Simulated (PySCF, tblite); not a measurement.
# CLi₂: diradical character, part 3 of 3

tblite 0.8.0 and PySCF 2.14.0. Atoms count from 0. Earlier steps stand in the parts before.

### 16 Diradical character: CAM-B3LYP/def2-TZVP, geometry of multiplicity 1

What the job is given:

```
{"job": {"kind": "bs", "xc": "CAM-B3LYP", "basis": "def2-TZVP", "rks": true, "grid": 1}, "charge": 0, "high_spin_multiplicity": 3}
C      0.000075    -0.000000     0.000000
Li    -1.930566    -0.004146     0.000000
Li     1.930590     0.004146    -0.000000
```

Method: CAM-B3LYP/def2-TZVP high-spin, broken-symmetry and restricted single points, gas phase.

The log of the run:

```text
high-spin state, multiplicity 3
final grid: 15352 points
cycle   1  E = -52.9318726282  dE = -3.491e-03  |g| = 1.332e-02  |ddm| = 1.991e-01
cycle   2  E = -52.9320804949  dE = -2.079e-04  |g| = 8.862e-03  |ddm| = 3.874e-02
cycle   3  E = -52.9321596145  dE = -7.912e-05  |g| = 5.841e-03  |ddm| = 1.600e-02
cycle   4  E = -52.9322167329  dE = -5.712e-05  |g| = 1.733e-03  |ddm| = 1.192e-02
cycle   5  E = -52.9322452317  dE = -2.850e-05  |g| = 8.124e-04  |ddm| = 1.343e-02
cycle   6  E = -52.9322546790  dE = -9.447e-06  |g| = 3.343e-04  |ddm| = 1.032e-02
cycle   7  E = -52.9322561749  dE = -1.496e-06  |g| = 1.130e-04  |ddm| = 4.792e-03
cycle   8  E = -52.9322562693  dE = -9.447e-08  |g| = 1.119e-05  |ddm| = 1.214e-03
cycle   9  E = -52.9322562700  dE = -6.835e-10  |g| = 1.228e-06  |ddm| = 1.012e-04
converged SCF energy = -52.9322562700

broken-symmetry state, M_S = 0, start: spins of the second site flipped
final grid: 15352 points
cycle   1  E = -52.9220523810  dE = -2.938e-03  |g| = 1.794e-02  |ddm| = 4.252e-02
cycle   2  E = -52.9221242905  dE = -7.191e-05  |g| = 1.814e-02  |ddm| = 3.481e-02
cycle   3  E = -52.9223382339  dE = -2.139e-04  |g| = 3.136e-03  |ddm| = 1.727e-02
cycle   4  E = -52.9223553589  dE = -1.712e-05  |g| = 6.646e-04  |ddm| = 7.430e-03
cycle   5  E = -52.9223584682  dE = -3.109e-06  |g| = 1.035e-04  |ddm| = 4.658e-03
cycle   6  E = -52.9223585330  dE = -6.476e-08  |g| = 1.167e-05  |ddm| = 7.204e-04
cycle   7  E = -52.9223585332  dE = -1.675e-10  |g| = 2.601e-06  |ddm| = 2.186e-05
converged SCF energy = -52.9223585332

<S^2> high spin = 2.0256, broken symmetry = 1.0038
E(HS) - E(BS) = -2172.30 cm-1
J_noodleman = 2172.30 cm-1
J_unprojected = 1086.15 cm-1
J_yamaguchi = 2126.05 cm-1

restricted closed-shell singlet
final grid: 15352 points
cycle   1  E = -52.8895831110  dE = -3.124e-03  |g| = 5.927e-02  |ddm| = 1.382e-01
cycle   2  E = -52.8892884870  dE =  2.946e-04  |g| = 7.813e-02  |ddm| = 1.412e-01
cycle   3  E = -52.8913902168  dE = -2.102e-03  |g| = 6.951e-03  |ddm| = 6.552e-02
cycle   4  E = -52.8915553988  dE = -1.652e-04  |g| = 1.336e-03  |ddm| = 4.881e-02
cycle   5  E = -52.8915617953  dE = -6.396e-06  |g| = 7.081e-04  |ddm| = 9.747e-03
cycle   6  E = -52.8915621980  dE = -4.027e-07  |g| = 7.042e-05  |ddm| = 2.244e-03
cycle   7  E = -52.8915622008  dE = -2.792e-09  |g| = 1.065e-05  |ddm| = 2.214e-04
converged SCF energy = -52.8915622008
```

It took 2.6 s on 1 thread of Arm Neoverse N1, shared host; peak memory 0.28 GiB.

From this job:

```tsv
quantity	value
J (Yamaguchi)	2126 cm⁻¹
low less high spin, projected	12.3 kcal/mol
closed shell less high spin (no spin gap: the broken-symmetry state lies far lower)	25.5 kcal/mol
```

### 17 Diradical character: CAM-B3LYP/def2-TZVP in acetonitrile, geometry of multiplicity 1

What the job is given:

```
{"job": {"kind": "bs", "xc": "CAM-B3LYP", "basis": "def2-TZVP", "rks": true, "grid": 1, "solvent": "acetonitrile"}, "charge": 0, "high_spin_multiplicity": 3}
C      0.000075    -0.000000     0.000000
Li    -1.930566    -0.004146     0.000000
Li     1.930590     0.004146    -0.000000
```

Level: CAM-B3LYP/def2-TZVP high-spin, broken-symmetry and restricted single points, IEF-PCM acetonitrile.

The log of the run:

```text
high-spin state, multiplicity 3
final grid: 15352 points
cycle   1  E = -52.9062787054  dE = -1.854e-01  |g| = 2.783e-01  |ddm| = 9.253e-01
cycle   2  E = -52.8861617512  dE =  2.012e-02  |g| = 3.220e-01  |ddm| = 6.305e-01
cycle   3  E = -52.9613751375  dE = -7.521e-02  |g| = 1.760e-02  |ddm| = 3.434e-01
cycle   4  E = -52.9617060477  dE = -3.309e-04  |g| = 3.738e-03  |ddm| = 3.558e-02
cycle   5  E = -52.9617391734  dE = -3.313e-05  |g| = 9.100e-04  |ddm| = 1.286e-02
cycle   6  E = -52.9617423177  dE = -3.144e-06  |g| = 1.607e-04  |ddm| = 4.667e-03
cycle   7  E = -52.9617424201  dE = -1.023e-07  |g| = 5.282e-05  |ddm| = 8.136e-04
cycle   8  E = -52.9617424289  dE = -8.834e-09  |g| = 1.492e-05  |ddm| = 2.371e-04
converged SCF energy = -52.9617424289

broken-symmetry state, M_S = 0, start: spins of the second site flipped
final grid: 15352 points
cycle   1  E = -52.9517802251  dE = -2.909e-03  |g| = 1.572e-02  |ddm| = 3.885e-02
cycle   2  E = -52.9518950743  dE = -1.148e-04  |g| = 1.115e-02  |ddm| = 2.259e-02
cycle   3  E = -52.9519650218  dE = -6.995e-05  |g| = 3.661e-03  |ddm| = 1.142e-02
cycle   4  E = -52.9519754295  dE = -1.041e-05  |g| = 2.409e-04  |ddm| = 4.779e-03
cycle   5  E = -52.9519757002  dE = -2.706e-07  |g| = 5.524e-05  |ddm| = 1.357e-03
cycle   6  E = -52.9519757156  dE = -1.547e-08  |g| = 4.797e-06  |ddm| = 3.727e-04
cycle   7  E = -52.9519757157  dE = -4.873e-11  |g| = 1.588e-06  |ddm| = 1.309e-05
converged SCF energy = -52.9519757157

<S^2> high spin = 2.0069, broken symmetry = 1.0040
E(HS) - E(BS) = -2143.55 cm-1
J_noodleman = 2143.55 cm-1
J_unprojected = 1071.77 cm-1
J_yamaguchi = 2137.34 cm-1

restricted closed-shell singlet
final grid: 15352 points
cycle   1  E = -52.9239618621  dE = -3.002e-03  |g| = 5.191e-02  |ddm| = 1.228e-01
cycle   2  E = -52.9241177488  dE = -1.559e-04  |g| = 5.635e-02  |ddm| = 1.079e-01
cycle   3  E = -52.9251645843  dE = -1.047e-03  |g| = 5.487e-03  |ddm| = 4.614e-02
cycle   4  E = -52.9252239596  dE = -5.938e-05  |g| = 6.042e-04  |ddm| = 2.874e-02
cycle   5  E = -52.9252249747  dE = -1.015e-06  |g| = 2.869e-04  |ddm| = 4.203e-03
cycle   6  E = -52.9252250360  dE = -6.130e-08  |g| = 1.569e-05  |ddm| = 9.710e-04
cycle   7  E = -52.9252250364  dE = -3.885e-10  |g| = 2.284e-06  |ddm| = 7.707e-05
converged SCF energy = -52.9252250364
```

Wall time 2.9 s (1 thread of Arm Neoverse N1, shared host); peak memory 0.28 GiB.

In short:

```tsv
quantity	value
J (Yamaguchi)	2137 cm⁻¹
low less high spin, projected	12.3 kcal/mol
closed shell less high spin (no spin gap: the broken-symmetry state lies far lower)	22.9 kcal/mol
```

### 18 Diradical character: CASSCF and SC-NEVPT2/def2-TZVP (2,2), geometry of multiplicity 1

What the job is given:

```
{"job": {"kind": "cas", "basis": "def2-TZVP", "active": "magnetic", "orbitals": "high"}, "charge": 0, "high_spin_multiplicity": 3}
C      0.000075    -0.000000     0.000000
Li    -1.930566    -0.004146     0.000000
Li     1.930590     0.004146    -0.000000
```

Level: CASSCF and SC-NEVPT2/def2-TZVP spin states, gas phase.

The log of the run:

```text
start orbitals: natural orbitals of the high-spin HF determinant (not converged)
active space: 2 electrons in 2 orbitals, 5 closed; orbitals optimised for multiplicities 3
macro   0  E = -52.6241152974  dE =  0.000e+00  |g| = 2.008e-02
macro   1  E = -52.6242769989  dE = -1.617e-04  |g| = 1.291e-02
macro   2  E = -52.6244021863  dE = -1.252e-04  |g| = 9.530e-03
macro   3  E = -52.6244234161  dE = -2.123e-05  |g| = 5.069e-03
macro   4  E = -52.6244295767  dE = -6.161e-06  |g| = 7.307e-04
macro   5  E = -52.6244296863  dE = -1.096e-07  |g| = 2.283e-04
macro   6  E = -52.6244296970  dE = -1.071e-08  |g| = 4.132e-05
CASSCF converged, mean energy = -52.6244296970
2S+1 = 3  root 0  E(CAS) = -52.62442970  E(NEVPT2) = -52.82102733  occupations 1.000 1.000
2S+1 = 1  root 0  E(CAS) = -52.58478953  E(NEVPT2) = -52.78941378  occupations 1.000 1.000
2S+1 = 1  root 1  E(CAS) = -52.58478953  E(NEVPT2) = -52.78941378  occupations 1.000 1.000
2S+1 = 1  root 2  E(CAS) = -52.54514935  E(NEVPT2) = -52.75807888  occupations 1.000 1.000
D(spin-spin) = 0.4481 cm-1, E/D = 0.000
D(spin-orbit) = 0.0228 cm-1, D(total) = 0.4709 cm-1, E/D = 0.000
```

Run time: 2.4 s. Hardware: 1 thread of Arm Neoverse N1, shared host; peak memory 0.28 GiB.

J and the spin gap of this run are not to be taken as properties: the orbitals were optimised for multiplicity 3 alone, so the other state lies too high.

### 19 Spin gaps side by side

J for H = −2J S1·S2; the gap is low spin less high spin (projected; unprojected where the broken-symmetry state collapsed; or NEVPT2):

```tsv
step	level	geometry	J (cm⁻¹)	gap (kcal/mol)	time
5	CASSCF and SC-NEVPT2/def2-TZVP (2,2)	geometry of multiplicity 3	3317	19.0	2.5 s
8	M06/def2-TZVP	geometry of multiplicity 3	3483	20.4	7.3 s
9	CAM-B3LYP/def2-TZVP	geometry of multiplicity 3	2130	12.3	2.6 s
10	CAM-B3LYP/def2-TZVP in acetonitrile	geometry of multiplicity 3	2140	12.3	2.8 s
12	CASSCF and SC-NEVPT2/def2-TZVP (2,2)	geometry of multiplicity 1	3314	18.9	2.5 s
15	M06/def2-TZVP	geometry of multiplicity 1	3487	20.4	12 s
16	CAM-B3LYP/def2-TZVP	geometry of multiplicity 1	2126	12.3	2.6 s
17	CAM-B3LYP/def2-TZVP in acetonitrile	geometry of multiplicity 1	2137	12.3	2.9 s
```

CASSCF times leave out a start SCF that an earlier step had already made.

### 20 Outcome

What follows sums up all 3 parts.

```
                                                                                              quantity                                                    value
                 J (CASSCF) (step 5, CASSCF and SC-NEVPT2/def2-TZVP (2,2), geometry of multiplicity 3)                                                3995 cm⁻¹
                 J (NEVPT2) (step 5, CASSCF and SC-NEVPT2/def2-TZVP (2,2), geometry of multiplicity 3)                                                3317 cm⁻¹
low less high spin (NEVPT2) (step 5, CASSCF and SC-NEVPT2/def2-TZVP (2,2), geometry of multiplicity 3)                                            19.0 kcal/mol
         diradical index y0 (step 5, CASSCF and SC-NEVPT2/def2-TZVP (2,2), geometry of multiplicity 3)                                                     1.00
                                                                        J (geometry of multiplicity 3)  2130 (CAM-B3LYP/def2-TZVP) to 3483 cm⁻¹ (M06/def2-TZVP)
                                                                        J (geometry of multiplicity 1)  2126 (CAM-B3LYP/def2-TZVP) to 3487 cm⁻¹ (M06/def2-TZVP)
                 relaxed multiplicity 1 less 3 (PBE0-D3(BJ)/def2-SVP, unprojected, ⟨S²⟩ 1.00 and 2.05)                                             8.1 kcal/mol
                                                                                                  runs                       2 failed, 0 ended on unsound input
```

Step 6 is set aside for J and the spin gap: the orbitals were optimised for multiplicity 1 alone, so the other state lies too high. Step 11 is set aside for J and the spin gap: the orbitals were optimised for multiplicity 3 alone, so the other state lies too high. The levels (geometry of multiplicity 3) with a meaningful J put the high-spin state lower (ferromagnetic coupling), from 2130 to 3483 cm⁻¹. The levels (geometry of multiplicity 1) with a meaningful J put the high-spin state lower (ferromagnetic coupling), from 2126 to 3487 cm⁻¹.
